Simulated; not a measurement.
Input file for the program: R-wB97M-V/def2-TZVPPD on CH3NO (SMILES NC=O). Files ending in .json are basis or fitting sets from the Basis Set Exchange.

Input:
```yaml
crystal:
  periodic: [false, false, false]
  atoms:
    - {symbol: N, position_ang: [-1.09438581, -0.41701169, 0.19488816]}
    - {symbol: C, position_ang: [0.17476864, -0.31409176, -0.25772230]}
    - {symbol: O, position_ang: [1.15684880, -0.19003412, 0.44470138]}
    - {symbol: H, position_ang: [-1.26773666, -0.38533571, 1.19083245]}
    - {symbol: H, position_ang: [-1.86450114, -0.51025516, -0.44307836]}
    - {symbol: H, position_ang: [0.24062549, -0.35618308, -1.36008606]}
basis:
  gaussian:
    orbitals: def2-TZVPPD.json
hamiltonian:
  xc: {name: wB97M-V}
scf: {lower_state_search: off}
```

Output:

```
WARN dft: RAYON_NUM_THREADS=1 ignored (pool sized by the plan → 1); use --threads N
Functional definition: wB97M-V
these checks for a lower state are left out or cut short: stability, starts, cluster_reference, orbital_swaps, neighbouring_geometries, increment
integrals: 0.07 GiB planned
714 factors; their error is unknown
integrals: 0.10 GiB planned
216 factors; integrals over basis functions are off by at most 2.5e-5 eV
mean field: 0.75 GiB planned
mean field evaluation 1: about -4618.7076 eV, gradient 5.3e1 eV
mean field evaluation 2: about -4617.7257 eV, gradient 6.0e1 eV
mean field evaluation 4: about -4623.4865 eV, gradient 2.6e0 eV
mean field evaluation 8: about -4623.5030 eV, gradient 4.9e-2 eV
mean field evaluation 16: about -4623.5049 eV, gradient 1.4e-5 eV
mean field -4623.50491885 eV, -169.9106718437 hartree, gradient 4.2e-6 eV, S^2 0.000000; 0 other end points of the search recorded, 0 dependent functions left out
reference -4623.50497220 eV, -169.9106738041 hartree; 12, 12 occupied and 153, 153 virtual orbitals, 714 factors
Total energy: -4623.50497220 eV, -169.9106738041 hartree
Checks for a lower state left out: stability, starts, cluster_reference, orbital_swaps, neighbouring_geometries, increment
```

Self-consistency was reached.

Cost: very roughly 5 core-seconds.
